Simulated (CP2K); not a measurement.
# BH2OF (SMILES OBF) at AM1

What is the energy change on altering one bond length of BH2OF at AM1? 

The calculation is run with CP2K 2026.2.

3 further runs of the same task are left out: 1 that didn't finish, 2 set aside as unsound or not needed.

### Step 1. The system as given

BH2OF: 5 atoms, total charge 0, spin state singlet. SMILES: `OBF`. The shape is that of a PBE0-D4/def2-TZVP optimisation. This is one conformer, not always the lowest.

Bond lengths: O1–B2 1.344 Å, B2–F3 1.332 Å, O1–H4 0.963 Å, B2–H5 1.192 Å. Angles: O1–B2–F3 120.3°, O1–B2–H5 120.1°, F3–B2–H5 119.6°, B2–O1–H4 113.4°.

### Step 2. Energy and gradient at AM1

Contents of run.inp:

```
&global
  project run
  run_type ENERGY_FORCE
  print_level MEDIUM
&end global

&force_eval
  method QS
  &dft
    charge 0
    multiplicity 1
    &qs
      method AM1
      eps_default 1.0E-10
      &se
        &coulomb
          cutoff [angstrom] 50
          rc_range [angstrom] 0
        &end coulomb
        &exchange
          cutoff [angstrom] 50
          rc_range [angstrom] 0
        &end exchange
      &end se
    &end qs
    &poisson
      periodic NONE
      poisson_solver ANALYTIC
    &end poisson
    &scf
      scf_guess ATOMIC
      eps_scf 1.0E-07
      max_scf 40
      &ot ON
        minimizer DIIS
        preconditioner FULL_SINGLE_INVERSE
      &end ot
      &outer_scf
        eps_scf 1.0E-07
        max_scf 8
      &end outer_scf
    &end scf
    &print
      &moments
        periodic F
        reference COM
        max_moment 1
      &end moments
      &mo_cubes
        nlumo 5
        nhomo -1
        write_cube F
      &end mo_cubes
      &hirshfeld OFF
      &end hirshfeld
    &end print
  &end dft
  &subsys
    &cell
      abc [angstrom] 14.4 12.5 14.1
      periodic NONE
    &end cell
    &coord
      O      6.383600     6.490550     7.043650
      B      7.714000     6.302950     7.087850
      F      8.388200     6.009450     5.977250
      H      6.011800     6.390550     6.160950
      H      8.297300     6.398550     8.122750
    &end coord
  &end subsys
  &print
    &forces ON
    &end forces
  &end print
&end force_eval
```

Started as:

```bash
$ OMP_NUM_THREADS=1 cp2k.psmp -i run.inp -o run.out
```

Standard output:

```text
CP2K| version string:                                       CP2K version 2026.2
[...]
 GLOBAL| Method name                                                        CP2K
[...]
 GLOBAL| Run type                                                   ENERGY_FORCE
[...]
                             - Atoms:                                          5
[...]
                             - Spherical basis functions:                     14
[...]
 Number of electrons:                                                         18
[...]
     1 OT DIIS     0.80E-01    0.0     0.44294431       -30.1705651341 -3.02E+01
[...]
     8 OT DIIS     0.80E-01    0.0     0.00000007       -33.3032459866 -9.09E-13
  *** SCF run converged in     8 steps ***
  Core-core repulsion energy [eV]:                            819.01874810799222
  Core Hamiltonian energy [eV]:                             -1505.14794679257511
  Two-electron integral energy [eV]:                         -440.19642305477549
  Electronic energy [eV]:                                   -1725.24615831996289
  Total energy [eV]:                                         -906.22741021197055
  Atomic reference energy [eV]:                               898.70531358314895
  Heat of formation [kcal/mol]:                              -173.46368284860171
[...]
 SE_DIPOLE| Moment [Debye]          0.31852473       0.02404638       0.40437327
 SE_DIPOLE| Derivative [a.u.]       0.00000000       0.00000000       0.00000000
 *** WARNING in qs_scf_post_se.F:140 :: Printing of MO cube files not ***
 *** implemented for Semi-Empirical method.                           ***
 ENERGY| Total FORCE_EVAL ( QS ) energy [hartree]            -33.303245986647113
 FORCES| Atomic forces [hartree/bohr]
 FORCES|   Atom     x               y               z               |f|
 FORCES|      1  4.13565184E-03 -9.31366884E-04 -1.85187118E-03   4.62606607E-03
 FORCES|      2  2.38066404E-02 -8.46970136E-03 -2.83987615E-02   3.80129139E-02
 FORCES|      3 -2.92565430E-02  9.16846344E-03  2.78213100E-02   4.14008613E-02
 FORCES|      4  6.16420463E-03 -8.23822607E-04  4.64307708E-04   6.23631976E-03
 FORCES|      5 -4.84995387E-03  1.05642741E-03  1.96501500E-03   5.33848063E-03
 FORCES| Sum    -3.33066907E-16  4.33680869E-18 -5.55111512E-17
 FORCES| Total atomic force                                       3.37689000E-16
[...]
```

Run time: 0.89 s. Hardware: 1 thread of Arm Neoverse N1, shared host; peak memory 0.14 GiB.

### Step 3. The distorted shape at the same level

Contents of calc.inp:

```
&GLOBAL
   PROJECT calc
   RUN_TYPE ENERGY_FORCE
   PRINT_LEVEL MEDIUM
&END GLOBAL

&FORCE_EVAL
   METHOD Quickstep
   &DFT
      CHARGE 0
      MULTIPLICITY 1
      # Quickstep
      &QS
         METHOD AM1
         EPS_DEFAULT 1.0E-10
         &SE
            &COULOMB
               CUTOFF [angstrom] 50
               RC_RANGE [angstrom] 0
            &END COULOMB
            &EXCHANGE
               CUTOFF [angstrom] 50
               RC_RANGE [angstrom] 0
            &END EXCHANGE
         &END SE
      &END QS
      &POISSON
         PERIODIC NONE
         POISSON_SOLVER ANALYTIC
      &END POISSON
      &SCF
         SCF_GUESS ATOMIC
         EPS_SCF 1.0E-07
         MAX_SCF 40
         &OT ON
            MINIMIZER DIIS
            PRECONDITIONER FULL_SINGLE_INVERSE
         &END OT
         &OUTER_SCF
            EPS_SCF 1.0E-07
            MAX_SCF 8
         &END OUTER_SCF
      &END SCF
      # extra output
      &PRINT
         &MOMENTS
            PERIODIC F
            REFERENCE COM
            MAX_MOMENT 1
         &END MOMENTS
         &MO_CUBES
            NLUMO 5
            NHOMO -1
            WRITE_CUBE F
         &END MO_CUBES
         &HIRSHFELD OFF
         &END HIRSHFELD
      &END PRINT
   &END DFT
   # structure
   &SUBSYS
      # box in angstrom
      &CELL
         ABC [angstrom] 14.4 12.5 14.1
         PERIODIC NONE
      &END CELL
      &COORD
         O      6.402187     6.490550     7.043650
         B      7.732587     6.302950     7.087850
         F      8.406787     6.009450     5.977250
         H      5.993213     6.380552     6.072693
         H      8.315887     6.398550     8.122750
      &END COORD
   &END SUBSYS
   # extra output
   &PRINT
      &FORCES ON
      &END FORCES
   &END PRINT
&END FORCE_EVAL
```

Started as:

```bash
$ OMP_NUM_THREADS=1 cp2k.psmp calc.inp > calc.out
```

Standard output:

```text
CP2K| version string:                                       CP2K version 2026.2
[...]
 GLOBAL| Method name                                                        CP2K
[...]
 GLOBAL| Run type                                                   ENERGY_FORCE
[...]
                             - Atoms:                                          5
[...]
                             - Spherical basis functions:                     14
[...]
 Number of electrons:                                                         18
[...]
     1 OT DIIS     0.80E-01    0.0     0.44088875       -30.2727019300 -3.03E+01
[...]
     8 OT DIIS     0.80E-01    0.0     0.00000008       -33.2965619314 -1.56E-12
  *** SCF run converged in     8 steps ***
  Core-core repulsion energy [eV]:                            813.56915260199651
  Core Hamiltonian energy [eV]:                             -1504.21635927457692
  Two-electron integral energy [eV]:                         -430.79664229462350
  Electronic energy [eV]:                                   -1719.61468042188881
  Total energy [eV]:                                         -906.04552781989219
  Atomic reference energy [eV]:                               898.70531358314895
  Heat of formation [kcal/mol]:                              -169.26937491398382
[...]
 SE_DIPOLE| Moment [Debye]          0.39810196       0.03027150       0.50663944
 SE_DIPOLE| Derivative [a.u.]       0.00000000       0.00000000       0.00000000
 *** WARNING in qs_scf_post_se.F:140 :: Printing of MO cube files not ***
 *** implemented for Semi-Empirical method.                           ***
 ENERGY| Total FORCE_EVAL ( QS ) energy [hartree]            -33.296561931435626
 FORCES| Atomic forces [hartree/bohr]
 FORCES|   Atom     x               y               z               |f|
 FORCES|      1 -1.69325532E-02 -7.49058565E-03 -5.69676839E-02   5.99010621E-02
 FORCES|      2  1.86171487E-02 -8.02266402E-03 -3.01970228E-02   3.63706138E-02
 FORCES|      3 -2.91877621E-02  9.12144740E-03  2.76105494E-02   4.12003483E-02
 FORCES|      4  3.21844640E-02  5.34012526E-03  5.74748710E-02   6.60887090E-02
 FORCES|      5 -4.68129739E-03  1.05167702E-03  2.07928635E-03   5.22914922E-03
 FORCES| Sum     1.66533454E-16  1.30104261E-17 -6.10622664E-16
 FORCES| Total atomic force                                       6.33058212E-16
[...]
```

Run time: 0.89 s. Hardware: 1 thread of Arm Neoverse N1, shared host; peak memory 0.14 GiB.

### Step 4. What came out

At AM1:

| quantity | value |
| --- | --- |
| first shape: total energy | -33.30325 Eh |
| first shape: dipole moment | 0.52 D |
| first shape: heat of formation at this unrelaxed shape | -173.5 kcal/mol |
| first shape: largest force on an atom | 2.129 eV/Å |
| distorted shape: total energy | -33.29656 Eh |
| distorted shape: dipole moment | 0.65 D |
| distorted shape: heat of formation at this unrelaxed shape | -169.3 kcal/mol |
| distorted shape: largest force on an atom | 3.398 eV/Å |
| energy change with the O1–H4 bond stretched from 0.963 to 1.059 Å | 0.182 eV |

**Reading.** With the O1–H4 bond stretched from 0.963 to 1.059 Å the energy rises by 0.18 eV (17.5 kJ/mol). The first shape isn't relaxed at this level, so the change isn't measured from a minimum. The largest force (first shape) is 2.13 eV/Å: the shape isn't a stationary point for this species at this level.
